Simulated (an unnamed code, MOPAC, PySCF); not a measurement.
Quantity: redistribution energy (mixed species minus the weighted end members), in kcal/mol, for 25 gas-phase cases. Each level is set beside frozen-core CCSD(T)/cc-pVTZ (unnamed code) at the same geometry; that level has limits of its own, so these are differences and not errors against nature. The cases were drawn at random from main-group species without core potentials whose T1 diagnostic is under 0.02 (0.04 for open shells) and whose DFT solution showed no instability where it was tested. HF, MP2 and DFT values come from PySCF or the unnamed code, semi-empirical ones (differences of heats of formation) from MOPAC.

```csv
case,reference level,PBE-D3(BJ)/def2-TZVP
2 of 3 SH replaced by H of `[SH][Al]([SH])[SH]`,-1.89,-2.22
2 of 3 F replaced by H of `[F][Al]([F])[F]`,-2.02,-2.55
2 of 3 NH2 replaced by SiH3 of `[NH2][Al]([NH2])[NH2]`,-3.31,-3.61
2 of 3 F replaced by NH2 of `FB(F)F`,-4.68,-5.08
1 of 4 Cl replaced by OH of `Cl[Si](Cl)(Cl)Cl`,-0.39,-0.26
1 of 3 Cl replaced by SH of `[Cl][Al]([Cl])[Cl]`,-1.09,-1.25
2 of 3 Cl replaced by SH of `[Cl][Al]([Cl])[Cl]`,-1.13,-1.34
1 of 3 SH replaced by H of `[SH][Al]([SH])[SH]`,-1.56,-1.78
2 of 4 F replaced by H of `[F][Ge]([F])([F])[F]`,0.24,-1.48
1 of 3 OH replaced by SiH3 of `[OH][Ga]([OH])[OH]`,-3.04,-4.28
2 of 3 Cl replaced by OH of `ClB(Cl)Cl`,-4.96,-4.79
1 of 3 CH3 replaced by H of `[CH3][Ga]([CH3])[CH3]`,0.19,-0.25
3 of 4 F replaced by Br of `F[Si](F)(F)F`,1.91,1.24
1 of 3 NH2 replaced by H of `NB(N)N`,-9.65,-11.2
1 of 3 Br replaced by SiH3 of `BrB(Br)Br`,-3.03,-2.53
3 of 4 OH replaced by SH of `[OH][Ge]([OH])([OH])[OH]`,0.59,0.10
3 of 4 Br replaced by H of `Br[Si](Br)(Br)Br`,-0.20,0.39
1 of 3 OH replaced by SH of `[OH][Al]([OH])[OH]`,-0.02,-0.08
2 of 3 CH3 replaced by H of `[CH3][Ga]([CH3])[CH3]`,0.20,-0.20
1 of 3 CH3 replaced by OH of `[CH3][Al]([CH3])[CH3]`,-1.73,-2.11
2 of 3 CH3 replaced by OH of `[CH3][Al]([CH3])[CH3]`,-1.87,-2.34
3 of 4 SH replaced by H of `S[Si](S)(S)S`,1.84,2.27
1 of 4 Cl replaced by SH of `[Cl][Ge]([Cl])([Cl])[Cl]`,-0.53,-0.70
1 of 4 F replaced by H of `F[Si](F)(F)F`,0.02,-0.75
1 of 4 F replaced by H of `[F][Ge]([F])([F])[F]`,-2.44,-3.84
```

| level | cases | mean signed difference | mean absolute difference | largest |
|---|---|---|---|---|
| B3LYP-D3(BJ)/def2-TZVP | 7 | -0.17 | 0.20 | -0.52 |
| PBE-D3(BJ)/def2-TZVP | 25 | -0.41 | 0.55 | -1.73 |
| TPSSh-D3(BJ)/def2-TZVP | 4 | -0.36 | 0.40 | -0.78 |
| r2SCAN-D4/def2-TZVP | 5 | -0.29 | 0.39 | -0.81 |
| ωB97X-D3(BJ)/def2-TZVP | 6 | -0.12 | 0.27 | +0.41 |
| frozen-core MP2/cc-pVTZ | 25 | +0.11 | 0.18 | +0.68 |
| B3LYP/3-21G | 25 | -1.78 | 1.88 | -4.94 |
| B3LYP/6-311+G** | 15 | -0.54 | 0.58 | -1.48 |
| B3LYP/6-31G* | 25 | -0.93 | 0.93 | -2.73 |
| B3LYP/LANL2DZ | 22 | -0.97 | 1.33 | -3.93 |
| BP86/6-31G* | 25 | -0.94 | 0.94 | -2.73 |
| M06-2X/6-31G* | 25 | -0.50 | 0.53 | -1.22 |
| PBE/6-31G* | 25 | -0.93 | 0.96 | -2.84 |
| SVWN5/6-31G* | 25 | -0.81 | 1.10 | -2.98 |
| frozen-core MP2/6-31G* | 25 | -0.38 | 0.48 | -1.15 |
| HF/3-21G | 25 | -0.82 | 1.30 | -5.13 |
| HF/6-31G* | 25 | -0.51 | 0.76 | -2.67 |
| HF/STO-3G | 25 | -0.42 | 2.21 | -7.71 |
| HF/cc-pVTZ | 25 | -0.29 | 0.62 | -2.37 |
| AM1 | 25 | +0.48 | 3.39 | +12.5 |
| PM3 | 25 | +1.18 | 3.63 | +10.3 |
| PM6 | 25 | -0.87 | 2.53 | -15.0 |
| PM7 | 25 | +2.44 | 7.15 | +100.4 |

PBE-D3(BJ)/def2-TZVP lies farthest off for 2 of 4 F replaced by H of `[F][Ge]([F])([F])[F]` (-1.73 kcal/mol); 1 of 3 NH2 replaced by H of `NB(N)N` (-1.58 kcal/mol); 1 of 4 F replaced by H of `[F][Ge]([F])([F])[F]` (-1.40 kcal/mol). It lies closest for 1 of 3 OH replaced by SH of `[OH][Al]([OH])[OH]` (-0.07 kcal/mol); 1 of 4 Cl replaced by OH of `Cl[Si](Cl)(Cl)Cl` (+0.13 kcal/mol); 1 of 3 Cl replaced by SH of `[Cl][Al]([Cl])[Cl]` (-0.17 kcal/mol).
